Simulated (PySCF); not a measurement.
# One shape, several levels: C2H4 (ethylene)

We compute a comparison of 6 runs (B2PLYP/STO-6G, UPBE0/STO-6G, MP2/STO-6G, CCSDT/STO-6G, NEVPT2(2,2)/STO-6G, FCI/STO-6G) of C2H4 (ethylene). 

The results are computed with PySCF 2.14.0.

2 further runs of the same task are left out: 2 set aside as unsound or not needed.

### 1 The system as given

C2H4: 6 atoms, total charge 0, spin state singlet. SMILES: `C=C`. The C2–H5 distance was set to 2.371 Å, away from the relaxed value. At this shape a bond of the SMILES string is far longer than usual.

Bond lengths: C1–C2 1.316 Å, C1–H3 1.078 Å, C1–H4 1.078 Å, C2–H6 1.078 Å. Angles: C1–C2–H6 122.0°, C2–C1–H3 122.0°, C2–C1–H4 122.0°, H3–C1–H4 116.0°.

### 2 A single-point energy at B2PLYP/STO-6G (run 1)

The input, input.py:

```python
from pyscf import gto, dft, mp

molecule = gto.Mole()
molecule.atom = [
    ('C', (0.052200, -1.563620, 0.749114)),
    ('C', (0.225730, -0.290110, 1.033494)),
    ('H', (0.170260, -2.335840, 1.491734)),
    ('H', (-0.217160, -1.896680, -0.239896)),
    ('H', (-0.029250, 1.409080, -0.600620)),
    ('H', (0.493620, 0.043020, 2.022854)),
]
molecule.spin = 0
molecule.basis = 'sto-6g'
molecule.verbose = 3
molecule.max_memory = 1860
molecule.charge = 0
molecule.build()

ks = dft.RKS(molecule)
ks.xc = '0.53*HF + 0.47*B88, 0.73*LYP'
ks.grids.level = 5
ks.conv_tol = 1e-10
ks.kernel()
if not ks.converged:
    ks = ks.newton().run(ks.mo_coeff, ks.mo_occ)

pt = mp.MP2(ks, frozen=2).run()
e_tot = ks.e_tot + 0.27 * pt.e_corr
print('PT2 part  %.8f' % (0.27 * pt.e_corr))
print(f'total energy: {e_tot:.8f} hartree')
```

Run with:

```
$ OMP_NUM_THREADS=1 python input.py
```

What it wrote:

```text
converged SCF energy = -77.9173657034031
E(RMP2) = -78.195792314342  E_corr = -0.278426610938932
E(SCS-RMP2) = -78.2262056666033  E_corr = -0.308839963200243
PT2 part  -0.07517518
total energy: -77.99254089 hartree
```

Run time: 3.3 s. Hardware: 1 thread of Arm Neoverse V1, shared host; peak memory 0.18 GiB.

### 3 A single-point energy at UPBE0/STO-6G (run 2)

The input, input.py:

```python
from pyscf import gto, dft

mol = gto.Mole()
mol.atom = '''
C      0.098644    -2.954814     1.415620
C      0.426568    -0.548228     1.953021
H      0.321745    -4.414098     2.818969
H     -0.410373    -3.584206    -0.453338
H     -0.055274     2.662775    -1.135007
H      0.932807     0.081296     3.822640
'''
mol.basis = 'sto-6g'
mol.max_memory = 1860
mol.unit = 'bohr'
mol.verbose = 3
mol.build()

ks = dft.UKS(mol)
ks.xc = 'pbe0'
ks.grids.level = 5
ks.conv_tol = 1e-10
ks.kernel()
if not ks.converged:
    ks = ks.newton().run(ks.mo_coeff, ks.mo_occ)
for _ in range(3):
    mo, _, stable, _ = ks.stability(return_status=True)
    if stable:
        break
    ks.kernel(ks.make_rdm1(mo, ks.mo_occ))

e_final = ks.e_tot
print(f'total energy: {e_final:.8f} hartree')
```

Run with:

```
$ OMP_NUM_THREADS=1 python input.py
```

What it wrote:

```text
converged SCF energy = -78.0317169167653  <S^2> = 4.8352433e-12  2S+1 = 1
<class 'pyscf.dft.uks.UKS'> wavefunction has an internal instability
converged SCF energy = -78.0712723622447  <S^2> = 0.86934372  2S+1 = 2.1159808
<class 'pyscf.dft.uks.UKS'> wavefunction is stable in the internal stability analysis
total energy: -78.07127236 hartree
```

Run time: 20 s. Hardware: 1 thread of Arm Neoverse V1, shared host; peak memory 0.38 GiB.

Run 3 isn't shown in full; the table further down has it.

### 4 A single-point energy at CCSDT/STO-6G (run 4)

The input, job.py:

```python
from pyscf import gto, cc

mol = gto.M(
    atom='''
C      0.052200    -1.563620     0.749114
C      0.225730    -0.290110     1.033494
H      0.170260    -2.335840     1.491734
H     -0.217160    -1.896680    -0.239896
H     -0.029250     1.409080    -0.600620
H      0.493620     0.043020     2.022854
''',
    verbose=4,
    spin=0,
    charge=0,
    basis='sto-6g',
    max_memory=1860,
)

mf = mol.RHF()
mf.conv_tol = 1e-10
mf.kernel()
if not mf.converged:
    mf = mf.newton().run(mf.mo_coeff, mf.mo_occ)

mycc = cc.CCSDT(mf, frozen=2)
mycc.kernel()
e_tot = mycc.e_tot
print('E(%s) = %.9f' % ('CCSDT', e_tot))
```

Run with:

```
$ OMP_NUM_THREADS=1 python job.py
```

What it wrote:

```text
PySCF version 2.14.0

[... 58 lines left out ...]
converged SCF energy = -77.5064570593971
[... 16 lines left out ...]
WARN: A large `blksize` is being used, which may cause large memory consumption
[... 3 lines left out ...]
WARN: A large `blksize_oovv` is being used, which may cause large memory consumption
[... 3 lines left out ...]
WARN: A large `blksize_oooo` is being used, which may cause large memory consumption
[... 12 lines left out ...]
Init t2, MP2 energy = -77.708567026840  E_corr(MP2) -0.202109967443
[... 16 lines left out ...]
RCCSDT converged
[... 3 lines left out ...]
E(CCSDT) = -77.802628906
```

Run time: 1.4 s. Hardware: 1 thread of Arm Neoverse V1, shared host; peak memory 0.12 GiB.

Run 5 isn't shown in full; the table further down has it.

### 5 A single-point energy at FCI/STO-6G (run 6)

The input, calc.py:

```python
from pyscf import gto, scf, mcscf
from pyscf import fci

mol = gto.M(
    atom='''
C      0.098644    -2.954814     1.415620
C      0.426568    -0.548228     1.953021
H      0.321745    -4.414098     2.818969
H     -0.410373    -3.584206    -0.453338
H     -0.055274     2.662775    -1.135007
H      0.932807     0.081296     3.822640
''',
    unit='bohr',
    basis='sto-6g',
    max_memory=1860,
    verbose=3,
)

hf = scf.RHF(mol)
hf.conv_tol = 1e-10
hf.kernel()
if not hf.converged:
    hf = hf.newton().run(hf.mo_coeff, hf.mo_occ)

cas = mcscf.CASCI(hf, hf.mo_coeff.shape[-1] - 2, (mol.nelec[0] - 2, mol.nelec[1] - 2))  # full CI above the frozen core
cas.fcisolver = fci.direct_spin0.FCI(mol)  # even spin states alone
cas.kernel()
print('<S^2> = %.4f' % cas.fcisolver.spin_square(cas.ci, cas.ncas, cas.nelecas)[0])
e_tot = cas.e_tot
print(f'total energy: {e_tot:.8f} hartree')
```

Run with:

```
$ OMP_NUM_THREADS=1 python calc.py
```

What it wrote:

```text
converged SCF energy = -77.5064570836634
CASCI E = -77.8018641436956  E(CI) = -31.1593022772253  S^2 = 0.0000000
<S^2> = 0.0000
total energy: -77.80186414 hartree
```

Wall time 14 s (1 thread of Arm Neoverse V1, shared host); peak memory 0.3 GiB.

### 6 Overview of the runs

```csv
run,level,frozen core orbitals,follow instability,energy (Eh),dipole moment (D) of the reference,HOMO energy (eV),LUMO energy (eV),wall time
1,B2PLYP/STO-6G,2,–,-77.992541,0.61,-5.71,0.59,3.3 s
2,UPBE0/STO-6G,–,yes,-78.071272,0.32,-5.86,1.00,20 s
3,MP2/STO-6G,2,–,-77.708567,0.62,-6.73,2.97,0.92 s
4,CCSDT/STO-6G,2,–,-77.802629,0.62,-6.73,2.97,1.4 s
5,"NEVPT2(2,2)/STO-6G",–,–,-77.763668,0.62,-6.73,2.97,1 s
6,FCI/STO-6G,2,–,-77.801864,0.62,-6.73,2.97,14 s
```

### 7 Results

```
                                          quantity         value
                               run 6: total energy  -77.80186 Eh
       run 6: dipole moment (Hartree–Fock density)        0.62 D
        run 6: HOMO energy (Hartree–Fock orbitals)      -6.73 eV
        run 6: LUMO energy (Hartree–Fock orbitals)       2.97 eV
      run 6: HOMO–LUMO gap (Hartree–Fock orbitals)       9.69 eV
run 6: correlation energy (2 core orbitals frozen)    -295.4 mEh
```

In words: Against full CI in this basis: MP2 +93.3 mEh; CCSDT -0.8 mEh. Totals of different functionals can't be ranked against each other. In runs 1, 2, 3, 4, 5, 6 the basis is minimal, so the values are rough. In runs 1, 3 a closed-shell determinant meets a far-stretched bond, which it describes badly. Spin contamination of the reference: run 2 ⟨S²⟩ = 0.87. Where it is this large, the reference is a mixture of spin states, and values that rest on it are in doubt. All runs together took 42 s, the longest 20 s.
